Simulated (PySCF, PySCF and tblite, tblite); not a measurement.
# diethyl ether (C4H10O): conformers and averaged spectra, part 2 of 3

PySCF and tblite. Atoms count from 0. Earlier steps stand in the parts before.

### Step 5. Shieldings, conformer 2: mPW1PW91/pcSseg-1 in chloroform

What the job is given:

```
{"job": {"xc": "mPW1PW91", "basis": "pcSseg-1", "solvent": "chloroform", "kind": "nmr", "pop": false}, "charge": 0, "multiplicity": 1}
C      2.408695    -0.029612    -0.321725
C      1.117877     0.379547     0.368698
O      0.032540    -0.171012    -0.338706
C     -1.220183     0.149625     0.217519
C     -2.308195    -0.494165    -0.626398
H      2.409337     0.332167    -1.346016
H      3.261617     0.386647     0.207022
H      2.489828    -1.112747    -0.338615
H      1.108962     0.017689     1.410437
H      1.029058     1.478489     0.396229
H     -1.274126    -0.215910     1.256644
H     -1.350717     1.244486     0.241738
H     -2.173636    -1.572018    -0.640910
H     -3.286046    -0.259458    -0.215205
H     -2.249425    -0.125740    -1.646635
```

Standard output:

```text
coarse grid: 11632 points
cycle   1  E = -233.4677572611  dE =  3.490e-01  |g| = 5.853e-01  |ddm| = 3.094e+00
cycle   2  E = -233.4157400191  dE =  5.202e-02  |g| = 8.012e-01  |ddm| = 1.108e+00
cycle   3  E = -233.5356756945  dE = -1.199e-01  |g| = 8.026e-02  |ddm| = 7.023e-01
cycle   4  E = -233.5367747766  dE = -1.099e-03  |g| = 2.802e-02  |ddm| = 6.157e-02
cycle   5  E = -233.5369530380  dE = -1.783e-04  |g| = 2.733e-03  |ddm| = 2.054e-02
cycle   6  E = -233.5369544784  dE = -1.440e-06  |g| = 7.223e-04  |ddm| = 2.054e-03
final grid: 109760 points
cycle   7  E = -233.5806345425  dE = -3.150e-05  |g| = 7.903e-03  |ddm| = 1.928e-02
cycle   8  E = -233.5806259593  dE =  8.583e-06  |g| = 1.065e-02  |ddm| = 1.082e-02
cycle   9  E = -233.5806469594  dE = -2.100e-05  |g| = 9.838e-04  |ddm| = 6.340e-03
cycle  10  E = -233.5806471630  dE = -2.036e-07  |g| = 7.586e-05  |ddm| = 8.438e-04
cycle  11  E = -233.5806471643  dE = -1.352e-09  |g| = 1.974e-05  |ddm| = 9.520e-05
cycle  12  E = -233.5806471644  dE = -7.725e-11  |g| = 7.327e-06  |ddm| = 2.106e-05
converged SCF energy = -233.5806471644

GIAO shielding tensors (ppm)
atom      isotropic    diamagn.    paramagn.     s11        s22        s33       span
  0 C      168.183     247.203     -79.020    152.779    166.576    185.196     32.417
  1 C      115.192     245.884    -130.692     83.301     96.528    165.745     82.444
  2 O      279.410     401.097    -121.687    233.151    288.800    316.278     83.126
  3 C      115.186     245.863    -130.677     83.300     96.514    165.744     82.444
  4 C      168.178     247.189     -79.011    152.771    166.569    185.194     32.423
  5 H       30.382      29.854       0.528     26.646     28.692     35.809      9.163
  6 H       30.658      27.875       2.784     26.781     27.755     37.439     10.658
  7 H       30.379      29.939       0.440     26.643     28.683     35.811      9.169
  8 H       28.114      31.501      -3.387     24.142     27.681     32.518      8.375
  9 H       28.117      31.410      -3.293     24.144     27.688     32.519      8.375
 10 H       28.114      31.490      -3.376     24.142     27.681     32.518      8.377
 11 H       28.116      31.400      -3.284     24.146     27.685     32.518      8.371
 12 H       30.380      29.930       0.449     26.644     28.686     35.810      9.166
 13 H       30.658      27.853       2.805     26.781     27.754     37.439     10.658
 14 H       30.381      29.843       0.538     26.645     28.689     35.809      9.164
```

Wall time 8.9 s (1 thread of Arm Neoverse V2, shared host); peak memory 0.73 GiB.

This run: HOMO -7.33 eV, LUMO 1.75 eV; dipole 1.49 D.

### Step 6. Single-point energy, conformer 2: B3LYP/def2-SVP in chloroform

Changed since step 5:

```diff
@@ -1,2 +1,2 @@
-{"job": {"xc": "mPW1PW91", "basis": "pcSseg-1", "solvent": "chloroform", "kind": "nmr", "pop": false}, "charge": 0, "multiplicity": 1}
+{"job": {"xc": "B3LYP", "basis": "def2-SVP", "solvent": "chloroform", "kind": "sp"}, "charge": 0, "multiplicity": 1}
 C      2.408695    -0.029612    -0.321725
```

Standard output:

```text
coarse grid: 11632 points
cycle   1  E = -233.3613908239  dE =  3.002e-01  |g| = 6.138e-01  |ddm| = 3.636e+00
cycle   2  E = -233.2818540109  dE =  7.954e-02  |g| = 8.939e-01  |ddm| = 1.613e+00
cycle   3  E = -233.4404375267  dE = -1.586e-01  |g| = 8.989e-02  |ddm| = 1.037e+00
cycle   4  E = -233.4419250484  dE = -1.488e-03  |g| = 3.192e-02  |ddm| = 9.175e-02
cycle   5  E = -233.4421682358  dE = -2.432e-04  |g| = 3.099e-03  |ddm| = 2.882e-02
cycle   6  E = -233.4421702717  dE = -2.036e-06  |g| = 8.129e-04  |ddm| = 2.862e-03
final grid: 109760 points
cycle   7  E = -233.4929902460  dE = -3.383e-05  |g| = 5.716e-03  |ddm| = 2.147e-02
cycle   8  E = -233.4929862194  dE =  4.027e-06  |g| = 7.256e-03  |ddm| = 1.077e-02
cycle   9  E = -233.4929982486  dE = -1.203e-05  |g| = 7.888e-04  |ddm| = 5.882e-03
cycle  10  E = -233.4929983710  dE = -1.224e-07  |g| = 1.019e-04  |ddm| = 8.606e-04
cycle  11  E = -233.4929983729  dE = -1.936e-09  |g| = 2.101e-05  |ddm| = 1.018e-04
cycle  12  E = -233.4929983730  dE = -9.447e-11  |g| = 8.055e-06  |ddm| = 2.639e-05
converged SCF energy = -233.4929983730
```

It took 3.9 s on 1 thread of Arm Neoverse V2, shared host; peak memory 0.64 GiB.

In short: HOMO -6.90 eV, LUMO 1.73 eV; dipole 1.31 D.

### Step 7. Shieldings, conformer 3: mPW1PW91/pcSseg-1 in chloroform

What the job is given:

```
{"job": {"xc": "mPW1PW91", "basis": "pcSseg-1", "solvent": "chloroform", "kind": "nmr", "pop": false}, "charge": 0, "multiplicity": 1}
C     -1.952042    -0.306543     0.078736
C     -0.711152    -0.957786    -0.530933
O      0.119505    -0.068243    -1.246754
C      0.802586     0.909619    -0.491197
C      1.876589     0.347455     0.439541
H     -1.690648     0.345900     0.908452
H     -2.472679     0.277525    -0.676090
H     -2.619252    -1.080236     0.448753
H     -0.142728    -1.480117     0.250371
H     -1.016088    -1.693222    -1.280354
H      1.271284     1.545042    -1.247549
H      0.096115     1.524290     0.083087
H      2.472124     1.164794     0.836917
H      1.435316    -0.192279     1.274123
H      2.526657    -0.328209    -0.110924
```

Standard output:

```text
coarse grid: 11632 points
cycle   1  E = -233.4654227729  dE =  3.368e-01  |g| = 5.785e-01  |ddm| = 3.099e+00
cycle   2  E = -233.4239417597  dE =  4.148e-02  |g| = 7.643e-01  |ddm| = 1.090e+00
cycle   3  E = -233.5313221594  dE = -1.074e-01  |g| = 8.555e-02  |ddm| = 6.911e-01
cycle   4  E = -233.5325876937  dE = -1.266e-03  |g| = 2.841e-02  |ddm| = 6.688e-02
cycle   5  E = -233.5327699181  dE = -1.822e-04  |g| = 3.750e-03  |ddm| = 2.221e-02
cycle   6  E = -233.5327727463  dE = -2.828e-06  |g| = 3.319e-04  |ddm| = 3.022e-03
final grid: 109760 points
cycle   7  E = -233.5761742580  dE = -3.579e-05  |g| = 8.532e-03  |ddm| = 2.135e-02
cycle   8  E = -233.5761621905  dE =  1.207e-05  |g| = 1.190e-02  |ddm| = 1.211e-02
cycle   9  E = -233.5761887362  dE = -2.655e-05  |g| = 1.001e-03  |ddm| = 7.307e-03
cycle  10  E = -233.5761889420  dE = -2.058e-07  |g| = 1.271e-04  |ddm| = 9.294e-04
cycle  11  E = -233.5761889456  dE = -3.599e-09  |g| = 2.006e-05  |ddm| = 1.224e-04
cycle  12  E = -233.5761889457  dE = -8.322e-11  |g| = 3.104e-06  |ddm| = 2.034e-05
converged SCF energy = -233.5761889457

GIAO shielding tensors (ppm)
atom      isotropic    diamagn.    paramagn.     s11        s22        s33       span
  0 C      172.304     249.582     -77.279    151.929    177.463    187.518     35.589
  1 C      123.854     244.983    -121.130     87.955    116.172    167.434     79.478
  2 O      288.314     397.750    -109.436    232.174    308.470    324.299     92.125
  3 C      123.768     244.925    -121.157     87.889    116.018    167.399     79.511
  4 C      172.282     249.650     -77.369    151.940    177.359    187.546     35.606
  5 H       30.049      31.558      -1.509     25.520     29.999     34.629      9.109
  6 H       30.811      29.854       0.957     27.135     28.396     36.901      9.765
  7 H       30.902      28.990       1.913     27.143     27.923     37.642     10.499
  8 H       27.830      31.844      -4.014     23.151     28.598     31.740      8.589
  9 H       27.954      29.897      -1.943     22.372     27.979     33.511     11.139
 10 H       27.947      29.869      -1.921     22.373     27.962     33.507     11.135
 11 H       27.827      31.784      -3.957     23.149     28.545     31.788      8.638
 12 H       30.894      29.001       1.894     27.145     27.912     37.626     10.480
 13 H       30.037      31.586      -1.549     25.507     29.999     34.605      9.098
 14 H       30.811      29.910       0.901     27.139     28.400     36.895      9.756
```

It took 8.9 s on 1 thread of Arm Neoverse V2, shared host; peak memory 0.73 GiB.

This run: HOMO -7.28 eV, LUMO 1.60 eV; dipole 1.68 D.

### Step 8. Single-point energy, conformer 3: B3LYP/def2-SVP in chloroform

Changed since step 7:

```diff
@@ -1,2 +1,2 @@
-{"job": {"xc": "mPW1PW91", "basis": "pcSseg-1", "solvent": "chloroform", "kind": "nmr", "pop": false}, "charge": 0, "multiplicity": 1}
+{"job": {"xc": "B3LYP", "basis": "def2-SVP", "solvent": "chloroform", "kind": "sp"}, "charge": 0, "multiplicity": 1}
 C     -1.952042    -0.306543     0.078736
```

Standard output:

```text
coarse grid: 11632 points
cycle   1  E = -233.3587367842  dE =  2.882e-01  |g| = 6.082e-01  |ddm| = 3.640e+00
cycle   2  E = -233.2936773751  dE =  6.506e-02  |g| = 8.517e-01  |ddm| = 1.704e+00
cycle   3  E = -233.4357460691  dE = -1.421e-01  |g| = 9.425e-02  |ddm| = 1.127e+00
cycle   4  E = -233.4373870298  dE = -1.641e-03  |g| = 3.242e-02  |ddm| = 9.913e-02
cycle   5  E = -233.4376350536  dE = -2.480e-04  |g| = 4.253e-03  |ddm| = 3.088e-02
cycle   6  E = -233.4376389528  dE = -3.899e-06  |g| = 3.709e-04  |ddm| = 4.486e-03
final grid: 109760 points
cycle   7  E = -233.4881185494  dE = -3.832e-05  |g| = 6.208e-03  |ddm| = 2.533e-02
cycle   8  E = -233.4881125953  dE =  5.954e-06  |g| = 8.214e-03  |ddm| = 1.190e-02
cycle   9  E = -233.4881278638  dE = -1.527e-05  |g| = 9.240e-04  |ddm| = 6.695e-03
cycle  10  E = -233.4881280288  dE = -1.650e-07  |g| = 1.397e-04  |ddm| = 1.133e-03
cycle  11  E = -233.4881280327  dE = -3.853e-09  |g| = 1.761e-05  |ddm| = 1.571e-04
cycle  12  E = -233.4881280327  dE = -6.708e-11  |g| = 3.445e-06  |ddm| = 2.279e-05
converged SCF energy = -233.4881280327
```

Run time: 3.9 s. Hardware: 1 thread of Arm Neoverse V2, shared host; peak memory 0.67 GiB.

Key values: HOMO -6.84 eV, LUMO 1.56 eV; dipole 1.55 D.

### Step 9. Couplings, conformer 1: B3LYP/6-31G*+pcJ-1

What the job is given:

```
{"job": {"xc": "B3LYP", "basis": {"default": "6-31G*", "H": "pcJ-1"}, "nuclei": ["H", "F", "P", "Si", "B"], "kind": "j"}, "charge": 0, "multiplicity": 1}
C     -2.031951     0.228480    -0.637394
C     -1.165671    -0.856071     0.002539
O      0.209018    -0.735657    -0.273620
C      0.855796     0.340747     0.371147
C      2.355713     0.186673     0.172279
H     -1.845761     1.198698    -0.183089
H     -1.817226     0.292490    -1.701225
H     -3.081158    -0.019814    -0.502581
H     -1.330630    -0.866111     1.092061
H     -1.443031    -1.833571    -0.401423
H      0.521402     1.301538    -0.047454
H      0.609975     0.332697     1.445556
H      2.690750    -0.755718     0.596657
H      2.586741     0.187663    -0.889167
H      2.881621     1.005946     0.654925
```

Standard output:

```text
coarse grid: 11632 points
cycle   1  E = -233.6229746439  dE =  3.272e-01  |g| = 6.445e-01  |ddm| = 2.932e+00
cycle   2  E = -233.5222826929  dE =  1.007e-01  |g| = 9.643e-01  |ddm| = 1.558e+00
cycle   3  E = -233.7115914217  dE = -1.893e-01  |g| = 1.103e-01  |ddm| = 1.051e+00
cycle   4  E = -233.7139147709  dE = -2.323e-03  |g| = 3.533e-02  |ddm| = 1.035e-01
cycle   5  E = -233.7142107161  dE = -2.959e-04  |g| = 4.093e-03  |ddm| = 2.920e-02
cycle   6  E = -233.7142143253  dE = -3.609e-06  |g| = 7.492e-04  |ddm| = 3.899e-03
final grid: 109760 points
cycle   7  E = -233.6745335076  dE = -3.768e-05  |g| = 7.018e-03  |ddm| = 1.905e-02
cycle   8  E = -233.6745271640  dE =  6.344e-06  |g| = 8.847e-03  |ddm| = 1.200e-02
cycle   9  E = -233.6745456738  dE = -1.851e-05  |g| = 9.651e-04  |ddm| = 6.599e-03
cycle  10  E = -233.6745458484  dE = -1.746e-07  |g| = 1.971e-04  |ddm| = 1.008e-03
cycle  11  E = -233.6745458561  dE = -7.623e-09  |g| = 2.524e-05  |ddm| = 1.839e-04
cycle  12  E = -233.6745458562  dE = -1.220e-10  |g| = 1.071e-05  |ddm| = 2.982e-05
converged SCF energy = -233.6745458562

Indirect spin-spin couplings (Hz)
  i      j    bonds     total        FC       PSO       DSO        SD
  5 H    6 H    2    -12.488   -11.998     2.107    -2.597         -
  5 H    7 H    2    -14.405   -13.900     2.191    -2.695         -
  5 H    8 H    3      5.567     5.636     0.222    -0.291         -
  5 H    9 H    3     14.590    15.566     1.900    -2.876         -
  5 H   10 H    5      0.584    -0.119    -1.698     2.401         -
  5 H   11 H    5      0.155    -0.019    -0.374     0.547         -
  6 H    7 H    2    -14.551   -14.000     2.220    -2.772         -
  6 H    8 H    3     12.916    13.870     1.902    -2.856         -
  6 H    9 H    3      3.596     3.756     0.455    -0.615         -
  6 H   11 H    5     -0.408    -0.017     0.894    -1.285         -
  6 H   12 H    6     -0.279    -0.006     0.622    -0.894         -
  6 H   14 H    6     -0.179     0.050     0.531    -0.761         -
  7 H    8 H    3      1.172     1.297     0.437    -0.563         -
  7 H    9 H    3      3.551     3.600     0.294    -0.343         -
  7 H   10 H    5     -0.482    -0.170     0.724    -1.036         -
  7 H   11 H    5     -0.368    -0.070     0.680    -0.977         -
  7 H   13 H    6     -0.274     0.020     0.676    -0.969         -
  8 H    9 H    2    -12.160   -11.720     1.691    -2.130         -
  8 H   10 H    4      0.154     0.402     0.521    -0.769         -
  8 H   11 H    4      0.643     0.003    -1.360     1.999         -
  8 H   12 H    5     -0.156     0.014     0.334    -0.504         -
  8 H   13 H    5     -0.366     0.061     0.958    -1.385         -
  8 H   14 H    5     -0.464    -0.175     0.669    -0.958         -
  9 H   10 H    4     -1.272    -0.594     1.380    -2.058         -
  9 H   11 H    4     -0.850    -0.290     1.148    -1.708         -
  9 H   12 H    5     -0.210     0.037     0.523    -0.770         -
  9 H   13 H    5     -0.349    -0.045     0.686    -0.989         -
  9 H   14 H    5     -0.251     0.179     1.001    -1.431         -
 10 H   11 H    2     -8.043    -7.709     1.560    -1.894         -
 10 H   12 H    3     13.460    14.422     1.910    -2.872         -
 10 H   13 H    3      4.835     4.948     0.325    -0.439         -
 10 H   14 H    3      2.140     2.220     0.327    -0.407         -
 11 H   12 H    3      5.046     5.163     0.327    -0.443         -
 11 H   13 H    3     13.673    14.644     1.906    -2.877         -
 11 H   14 H    3      2.149     2.262     0.356    -0.468         -
 12 H   13 H    2    -13.292   -12.784     2.145    -2.653         -
 12 H   14 H    2    -13.702   -13.123     2.256    -2.834         -
 13 H   14 H    2    -13.981   -13.409     2.257    -2.829         -
```

It took 12 s on 1 thread of Arm Neoverse V2, shared host; peak memory 0.81 GiB.

In short: HOMO -6.78 eV, LUMO 1.44 eV; dipole 1.12 D.

(Part 2 of 3 ends here.)
